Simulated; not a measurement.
Pulling on the B1–H2 bond in BH3 (SMILES B) (multiplicity 1 held, fragments rigid). Energies count from the point at 1.189 Å.
Geometry at that point (charge 0, multiplicity 1):
```xyz
4

B      0.0000     0.0000     0.0000
H     -0.1273     1.1826    -0.0014
H     -0.9604    -0.7015    -0.0150
H      1.0877    -0.4811     0.0164
```

```csv
level,energy at R = 3.806 Å (kcal/mol),minus FCI/cc-pVDZ,cost
R-HF/cc-pVDZ,175.74,69.92,-
U-HF/cc-pVDZ,87.36,-18.46,-
R-MP2/cc-pVDZ,143.93,38.11,-
U-MP2/cc-pVDZ,103.46,-2.36,-
U-SCS-MP2/cc-pVDZ,105.72,-0.10,-
R-CCSD/cc-pVDZ,112.75,6.93,-
U-CCSD(T)/cc-pVDZ,106.29,0.47,-
R-CCSDT(Q)/cc-pVDZ,105.62,-0.20,-
"CASSCF(2,2)/cc-pVDZ",95.75,-10.07,-
"SC-NEVPT2 on CASSCF(2,2)/cc-pVDZ",102.83,-2.99,×1
"FIC-NEVPT4(SD) on CASSCF(2,2)/cc-pVDZ",105.34,-0.48,×2
"FIC-MRCISD on CASSCF(2,2)/cc-pVDZ",105.20,-0.62,-
"FIC-MRCISD+Q on CASSCF(2,2)/cc-pVDZ",105.80,-0.02,×2
FCI/cc-pVDZ,105.82,0.00,-
```

 Full CI is exact for the correlated electrons in its own basis alone.

The rows run from 87.36 (U-HF/cc-pVDZ) to 175.74 kcal/mol (R-HF/cc-pVDZ). In cc-pVDZ the value moves U-HF 87.36, U-MP2 103.46, U-CCSD(T) 106.29, a shift of 18.94 from U-HF to U-CCSD(T). R-CCSD ends too high at 112.75 kcal/mol, 6.93 above full CI: this is a failure of CCSD on a closed-shell reference as the bond breaks, not the bond's true energy.

R- and RO- levels are restricted; in cc, def2 and unpolarised 6-31G sets they are followed outwards from rest. U- levels take the lowest unrestricted solution at each point, which mixes spins at long bonds. Active spaces are followed from a long bond inwards. Full CI gives the lowest state of the spin. Levels need not reach the same state.

Correlated levels freeze the cores.

Doubts at one or more of the structures used: a restricted determinant that unrestricted orbitals would lower (R-HF/cc-pVDZ, R-MP2/cc-pVDZ, R-CCSD/cc-pVDZ, R-CCSDT(Q)/cc-pVDZ); a spin-contaminated determinant (U-HF/cc-pVDZ, U-MP2/cc-pVDZ, U-SCS-MP2/cc-pVDZ, U-CCSD(T)/cc-pVDZ); other coupled-cluster roots lie near (R-CCSD/cc-pVDZ, R-CCSDT(Q)/cc-pVDZ); T1 above 0.05 (R-CCSD/cc-pVDZ, R-CCSDT(Q)/cc-pVDZ).

Codes used: the program. Each number belongs to the level named beside it.

Costs are rough ratios of core time to SC-NEVPT2 on CASSCF(2,2)/cc-pVDZ (about 0.5 s over the structures, on one shared machine); a dash marks a level with no comparable run of its own.
